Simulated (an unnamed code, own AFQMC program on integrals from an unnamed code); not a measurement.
# CH$_{2}$ClNSi, singlet: AFQMC among the cluster methods

```yaml
atoms:
  - { symbol: N, position_ang: [0.7192, -2.1966, 0.8753] }
  - { symbol: C, position_ang: [0.4158, -1.1527, 0.4719] }
  - { symbol: Si, position_ang: [-0.0510, 0.5257, -0.1676] }
  - { symbol: Cl, position_ang: [-1.9058, 0.3863, -1.0350] }
  - { symbol: H, position_ang: [0.9587, 0.9201, -1.1790] }
  - { symbol: H, position_ang: [-0.0949, 1.4532, 0.9881] }
```

Connectivity, by distances: N–C–SiH2–Cl.

Basis def2-TZVP. Only valence electrons are correlated. Integrals, coupled cluster, full CI and functionals: unnamed code; the random walks run on the same integrals in our own AFQMC program. ph-AFQMC/CISD is guided by a CISD state made of CCSD amplitudes; releasing the constraint for a short imaginary time cuts its bias at the price of noise, slowly where states lie close. ± is one standard error of the sampling.

Determinant: RHF, the one that the program's search chose, which needn't be the lowest solution. The geometry is a PBE0/def2-SVP stationary point of this or a neighbouring charge and spin state.

No full CI on the walks' own integrals is used here. The released AFQMC energy serves as the reference, which it does only where one determinant dominates, the energy is flat over the last release times and near the phaseless one (40 meV or 2 meV an electron, half that with transition metals). On small molecules, where full CI could be run and the noise was under 10 meV, such values lay within 10 meV of it in 19 cases of 20, a flattering rate, since the rule was set on those same cases; what remains of the bias isn't in the error bar.

Cautions: the released value is read at 1.00 1/Eh with a noise of 13 meV, more than in the cases checked (meV from the phaseless value at times in 1/Eh: -17 ± 11 at 0.24, -10 ± 11 at 0.50, -26 ± 13 at 1.00).

The T1 diagnostic is 0.0121. The weight of the determinant in the CISD state is 0.783. The size of the correlated space is 22 electrons in 136 orbitals.

```json
{"level": "MP2", "correlation energy (eV)": "-17.1892"}
{"level": "CCSD", "correlation energy (eV)": "-18.0527"}
{"level": "CCSD(T)", "correlation energy (eV)": "-18.9191"}
```

Estimate where AFQMC with the constraint released lies against CCSD(T) on the same integrals.

7.5 ± 1.2 kJ/mol below CCSD(T).

Reference: AFQMC with the constraint released, correlation energy -18.997 ± 0.013 eV.

```
        level  E − E(reference) (kJ/mol)  share of correlation (%)
      CCSD(T)                  7.5 ± 1.2                     99.59
ph-AFQMC/CISD                  2.5 ± 1.4                     99.86
```

Released energies are given only where the last usable release times agree within the noise; a slower fall can still hide under it.

Wall time with 6 atoms in the input: CCSD(T)/def2-TZVP in the unnamed code, 4.2 s, on one NVIDIA H100 GPU, with one thread of AMD EPYC 7R13 (Zen 3). Time covers all that its run computed. The hosts and some GPUs were shared, and the unnamed code was a development build.
